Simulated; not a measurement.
System: 1T (CdI2-type) TaS2 in its undistorted cell of one formula unit, which leaves out the charge-density wave that the real crystal forms on cooling. Method: r²SCAN (plane waves, PAW).

Rigid layers of the crystal as relaxed at this level are moved apart or together:

```csv
run,k mesh,layer repeat (Å),energy against free layers (meV/Å²),gap on the mesh (eV)
1,12×12×6,5.6,2.39,0.000
2,12×12×6,5.75,-2.07,0.000
3,12×12×6,5.9,-4.55,0.000
4,12×12×6,6.1,-5.86,0.000
5,12×12×6,6.4,-5.59,0.000
6,12×12×6,6.9,-3.48,0.000
7,12×12×4,7.9,-0.78,0.000
8,12×12×4,9.9,-0.01,0.000
```

The lowest energy of these points lies at a layer repeat of 6.10 Å.

Spin–orbit coupling is not included.

Note: r²SCAN is used without a dispersion term, so the curve lacks the long-range van der Waals attraction between the layers.

The program is a first-principles code.
